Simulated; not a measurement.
Input for the program: R-CCSD(T)/aug-cc-pVDZ on CH4O (SMILES CO) with ghost functions.

Input:
```yaml
crystal:
  periodic: [false, false, false]
  atoms:
    - {symbol: C, position_ang: [0.73665814, 0.27660955, 0.26199625]}
    - {symbol: O, position_ang: [0.50165710, -0.91355932, 0.98111675]}
    - {symbol: H, position_ang: [-0.19378940, 0.76657654, -0.05503265]}
    - {symbol: H, position_ang: [1.30308861, 0.02065086, -0.63455461]}
    - {symbol: H, position_ang: [1.32656423, 1.00478854, 0.83584063]}
    - {symbol: H, position_ang: [0.00761938, -0.68724467, 1.79612594]}
basis:
  gaussian:
    orbitals: aug-cc-pVDZ
    ghost_atoms:
      - {symbol: C, position_ang: [0.54944608, 0.05273533, 4.28761196]}
      - {symbol: N, position_ang: [-0.66298936, -0.22538896, 3.50936947]}
      - {symbol: H, position_ang: [1.05582139, 0.91830367, 3.86007704]}
      - {symbol: H, position_ang: [1.22778134, -0.79588589, 4.20230415]}
      - {symbol: H, position_ang: [0.36811179, 0.24909758, 5.35017106]}
      - {symbol: H, position_ang: [-1.30440460, 0.55806109, 3.54169012]}
      - {symbol: H, position_ang: [-1.15596177, -1.02876662, 3.88134156]}
magnetization: {spin_polarized: false}
correlation: {method: ccsd_t, electrons: outside_noble_gas}
scf: {lower_state_search: off}
```

The head of its log:

```
WARN dft: RAYON_NUM_THREADS=1 ignored (pool sized by the plan → 1); use --threads N
Functional definition: HF
these checks for a lower state are left out or cut short: stability, starts, cluster_reference, orbital_swaps, neighbouring_geometries, increment
integrals: 0.56 GiB planned
1464 factors; integrals over basis functions are off by at most 9.4e-4 eV
mean field: 0.41 GiB planned
mean field evaluation 1: about -3129.0498 eV, gradient 3.0e1 eV
mean field evaluation 2: about -3129.0501 eV, gradient 3.0e1 eV
mean field evaluation 4: about -3130.9413 eV, gradient 2.7e0 eV
mean field evaluation 8: about -3130.9630 eV, gradient 1.2e-4 eV
mean field -3130.96301224 eV, -115.0607684568 hartree, gradient 1.3e-6 eV, S^2 0.000000; 0 other end points of the search recorded, 0 dependent functions left out
2 core orbitals not correlated
reference -3130.96301224 eV, -115.0607684568 hartree; 7, 7 occupied and 164, 164 virtual orbitals, 1464 factors
```

Task: Give the final energy of this run.

Result: -115.4561 hartree (reference determinant -115.0608, T1 diagnostic 0.011).
